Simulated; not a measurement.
# singlet AlHF+: levels of theory compared

Aim: a comparison of 6 runs (B3LYP/STO-3G, PBE0/STO-3G, SVWN5/STO-3G, revPBE/STO-3G, CCSDTQ/STO-3G, CCSD(T)/STO-3G) of singlet AlHF+. 

Program for the calculation: unnamed code.

60 further runs of the same task are left out: 60 set aside as unsound or not needed.

### 1 Starting point

AlHF+ has 3 atoms, charge +1, and is taken as a singlet. As SMILES of the parent species, `[F][AlH]`. Geometry: relaxed at PBE0-D4/def2-TZVP. That shape belongs to the parent species and isn't relaxed for this state.

Bond lengths: F1–Al2 1.656 Å, Al2–H3 1.607 Å. Angles: F1–Al2–H3 115.5°.

### 2 The energy at B3LYP/STO-3G (run 1)

Contents of job.yaml:

```yaml
crystal:
  periodic: [false, false, false]
  atoms:
    - {symbol: F, position_ang: [0.907100, 0.893200, 0.585600]}
    - {symbol: Al, position_ang: [-0.432500, 0.318000, -0.199500]}
    - {symbol: H, position_ang: [-0.485400, -1.276100, -0.399300]}
basis:
  gaussian:
    orbitals: STO-3G
hamiltonian:
  xc: {name: B3LYP}
accuracy: high
total_charge: 1
```

Command:

```console
$ dft run job.yaml --threads 1 --pin off --max-ram 2610MiB --events-out events.jsonl --progress --plain --runs-dir runs
```

The log of the run:

```text
Warning: RAYON_NUM_THREADS=1 ignored (pool sized by the plan → 1); use --threads N
Functional definition: B3LYP
  name "B3LYP"
  parameter a0 = 0.2
  parameter ax = 0.72
  parameter ac = 0.81
  exchange = (1 - a0 - ax)*slater_x + ax*b88_x + a0*exact_x
  correlation = (1 - ac)*vwn_rpa_c + ac*lyp_c
245 factors; integrals over basis functions are off by at most 3.6e-8 eV
mean field evaluation 1: about -9197.2669 eV, gradient 3.5e1 eV
mean field evaluation 2: about -9051.8131 eV, gradient 2.0e2 eV
mean field evaluation 4: about -9204.6204 eV, gradient 7.7e0 eV
mean field evaluation 8: about -9204.8103 eV, gradient 1.0e-1 eV
mean field evaluation 16: about -9204.8104 eV, gradient 9.3e-7 eV
mean field -9204.81039657 eV, -338.2705428293 hartree, gradient 1.1e-8 eV, S^2 0.000000; 0 other end points of the search recorded, 0 dependent functions left out
reference -9204.81041829 eV, -338.2705436276 hartree; 11, 11 occupied and 4, 4 virtual orbitals, 245 factors
Total energy: -9204.81041829 eV, -338.2705436276 hartree
```

It took 0.42 s on 1 thread of AMD EPYC 9R14 (Zen 4), shared host.

### 3 The energy at PBE0/STO-3G (run 2)

job.yaml, as its differences from that of step 2:

```diff
@@ -9,5 +9,5 @@
     orbitals: STO-3G
+total_charge: 1
 hamiltonian:
-  xc: {name: B3LYP}
+  xc: {name: PBE0}
 accuracy: high
-total_charge: 1
```

Command:

```console
$ dft run job.yaml --threads 1 --pin off --max-ram 2610MiB --events-out events.jsonl --progress --plain --runs-dir runs
```

The log of the run:

```text
Warning: RAYON_NUM_THREADS=1 ignored (pool sized by the plan → 1); use --threads N
Functional definition: PBE0
  name "PBE0"
  parameter a = 0.25
  parameter kappa = 0.804
  parameter beta = 0.06672455060314922
  exchange = (1 - a)*pbe_x(kappa = kappa, mu = beta*pi^2/3) + a*exact_x
  correlation = pbe_c(beta = beta)
245 factors; integrals over basis functions are off by at most 3.6e-8 eV
mean field evaluation 1: about -9192.4230 eV, gradient 3.4e1 eV
mean field evaluation 2: about -9062.6735 eV, gradient 2.0e2 eV
mean field evaluation 4: about -9199.4411 eV, gradient 5.8e0 eV
mean field evaluation 8: about -9199.5461 eV, gradient 1.2e-1 eV
mean field evaluation 16: about -9199.5461 eV, gradient 9.5e-7 eV
mean field -9199.54613096 eV, -338.0770846366 hartree, gradient 5.3e-9 eV, S^2 0.000000; 0 other end points of the search recorded, 0 dependent functions left out
reference -9199.54613209 eV, -338.0770846778 hartree; 11, 11 occupied and 4, 4 virtual orbitals, 245 factors
Total energy: -9199.54613209 eV, -338.0770846778 hartree
```

Run time: 0.4 s. Hardware: 1 thread of AMD EPYC 9R14 (Zen 4), shared host.

Runs 3 to 5 aren't shown in full; the table further down has their settings and results.

### 4 The energy at CCSD(T)/STO-3G (run 6)

job.yaml, as its differences from that of step 3:

```diff
@@ -10,4 +10,7 @@
 total_charge: 1
-hamiltonian:
-  xc: {name: PBE0}
+correlation:
+  method: ccsd_t
+  frozen_orbitals: {Al: 5, F: 1, H: 0}
 accuracy: high
+scf:
+  omitted_lower_state_checks: [cluster_reference, increment]
```

Command:

```console
$ dft run job.yaml --threads 1 --pin off --max-ram 2610MiB --events-out events.jsonl --progress --plain --runs-dir runs
```

The log of the run:

```text
Warning: RAYON_NUM_THREADS=1 ignored (pool sized by the plan → 1); use --threads N
[... 11 lines left out ...]
6 core orbitals not correlated: weight in the atoms' cores, before any rotation towards them, 1.000 or more for the frozen orbitals, at most 0.000 for the correlated occupied ones
[... 28 lines left out ...]
Total energy: -9184.20483691 eV, -337.5133024789 hartree
Checks for a lower state left out: cluster_reference, increment
```

Run time: 0.12 s. Hardware: 1 thread of AMD EPYC 9R14 (Zen 4), shared host.

### 5 Overview of the runs

```tsv
run	level	frozen core orbitals	energy (Eh)	wall time
1	B3LYP/STO-3G	–	-338.270544	0.42 s
2	PBE0/STO-3G	–	-338.077085	0.4 s
3	SVWN5/STO-3G	–	-336.539309	0.3 s
4	revPBE/STO-3G	–	-338.198680	0.4 s
5	CCSDTQ/STO-3G	6	-337.514577	1.9 s
6	CCSD(T)/STO-3G	6	-337.513302	0.12 s
```

### 6 Summary of results

```
                                          quantity          value
                               run 6: total energy  -337.51330 Eh
run 6: correlation energy (6 core orbitals frozen)      -87.5 mEh
                             run 6: (T) correction      -8.89 mEh
                              run 6: T1 diagnostic          0.038
```

Totals of different functionals can't be ranked against each other. In run 6 the T1 diagnostic is large, so a single reference may not serve. In runs 1, 2, 3, 4, 5, 6 the basis is minimal, so the values are rough. All runs together took 3.5 s, the longest 1.9 s.
